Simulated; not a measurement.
# TaNO (P2₁/c, No. 14)

Method: PBEsol (PAW).

Run with plane-wave cutoff 520 eV, 8×8×8 k mesh, Fermi–Dirac smearing 0.01 eV, scalar-relativistic PAW data made under PBE.

Cell (relaxed at this level):

Space group P2₁/c (No. 14); a = 4.953 Å, b = 5.023 Å, c = 5.172 Å, α = γ = 90.00°, β = 99.83°

```tsv
atom	site	symmetry	x	y	z
Ta	4e	1	0.2942	0.0462	0.2155
N	4e	1	0.5587	0.2560	0.0195
O	4e	1	0.0626	0.3268	0.3463
```

For TaNO (P2₁/c, No. 14), the band gap is 1.87 eV and the smallest direct gap on the k points sampled is 2.12 eV.

Spin–orbit coupling is not included.

Static lattice: no zero-point or thermal effects.
